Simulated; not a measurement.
## Other spins and charges of GeP, quartet at one geometry

Geometry (PBE0/def2-TZVP stationary point for this spin):

```yaml
atoms:
  - { symbol: Ge, position_ang: [0.0000, 0.0000, 0.0000] }
  - { symbol: P, position_ang: [0.0000, 0.0000, 2.4277] }
```

Basis cc-pVDZ. Only valence electrons are correlated (noble-gas cores and the filled d shells of p-block atoms frozen). R marks a restricted (for open shells ROHF) determinant, U an unrestricted one. Active spaces: valence = (9e, 8o) chosen from the atoms' valence shells. No spin–orbit coupling is included, and no scalar relativity.

Gaps are energies of the second state less the first, at fixed atoms, for a selection of the levels run; each method lands on the state that its own search finds for that charge and spin.

For open shells CISD is restricted-active-space CI with the open shells as a complete middle space.

Removing an electron, to the triplet: 6.736 eV at UCCSDT(Q).

| level | gap (eV) | error (meV) |
| --- | --- | --- |
| UHF | 6.797 | 61 |
| UMP2 | 6.808 | 72 |
| CISD | 6.781 | 45 |
| UCCSD | 6.785 | 49 |
| UCCSD(T) | 6.750 | 14 |
| BCCD(T) | 6.747 | 11 |
| UCCSDT | 6.741 | 5 |
| CASSCF (valence space) | 6.113 | -623 |
| NEVPT2 (valence space) | 6.557 | -179 |
| MRCISD (valence space) | 6.636 | -100 |
| MRCISD+Q (valence space) | 6.720 | -16 |
| PBE | 6.859 | 123 |
| r2SCAN | 7.130 | 394 |
| PBE0 | 7.054 | 318 |
| B3LYP | 6.921 | 185 |
| wB97M-V | 6.898 | 162 |
| B2PLYP | 6.824 | 88 |
| RPA-PBE | 6.833 | 97 |

Q: PBE gives 1.674 eV for sextet less quartet. Estimate what UCCSDT(Q) gives in cc-pVDZ.

A: UCCSDT(Q) in cc-pVDZ gives 1.260 eV, so against it PBE is off by 0.414 eV, of which a good part can be the reference's own basis and frozen-core error.

```csv
level,gap (eV),error (meV)
UHF,0.879,-381
UMP2,1.110,-150
CISD,1.079,-181
UCCSD,1.216,-44
UCCSD(T),1.245,-15
BCCD(T),1.255,-5
UCCSDT,1.258,-2
CASSCF (valence space),1.190,-70
NEVPT2 (valence space),1.226,-34
MRCISD (valence space),1.252,-8
MRCISD+Q (valence space),1.253,-7
r2SCAN,1.503,243
PBE0,1.556,296
B3LYP,1.780,520
wB97M-V,1.653,393
B2PLYP,1.586,326
RPA-PBE,1.587,327
```

Removing an electron, to the quintet: 8.209 eV at UCCSDT(Q).

| level | gap (eV) | error (meV) |
| --- | --- | --- |
| CISD | 8.030 | -179 |
| UCCSD(T) | 8.197 | -12 |
| CASSCF (valence space) | 7.567 | -642 |
| MRCISD (valence space) | 8.109 | -100 |
| PBE | 8.676 | 467 |
| PBE0 | 8.688 | 479 |
| B3LYP | 8.744 | 535 |
| wB97M-V | 8.593 | 384 |
| B2PLYP | 8.493 | 284 |
| RPA-PBE | 8.472 | 263 |

In so small a basis the reference is far from its limit while semilocal and hybrid functionals are nearer theirs (RPA and double hybrids share part of the reference's basis error), so the functionals' errors here hold much of the reference's basis and frozen-core error, which can add to them or hide them.

Full CI isn't at hand for all of this; UCCSDT(Q) serves as the reference, and is uncertain by the last step of the cluster series or more. The frozen core follows each run's orbitals, which can shift R against U totals by a few meV for light atoms and by up to 0.1 eV past Ca.

Cost: 92 timed runs behind this (inputs of 2 atoms) took 0.6 to 26 s of wall time each (median 3.4 s), on one thread of Arm Neoverse V2. For example: B3LYP/cc-pVDZ (5 runs), 1.6 to 3.2 s each; PBE/cc-pVDZ (5 runs), 1.1 to 6 s each; B2PLYP/cc-pVDZ (5 runs), 1.9 to 6 s each; CCSD(T)/cc-pVDZ (10 runs), 1.9 to 17 s each; wB97M-V/cc-pVDZ (5 runs), 7 to 10 s each; CCSDT(Q)/cc-pVDZ (10 runs), 4.5 to 26 s each. Launch command: `dft run in.yaml --threads 1 --pin off --events-out ev --progress --plain --max-ram 2393MiB`. This isn't a like-for-like benchmark. The hosts were shared, and the program was a development build.
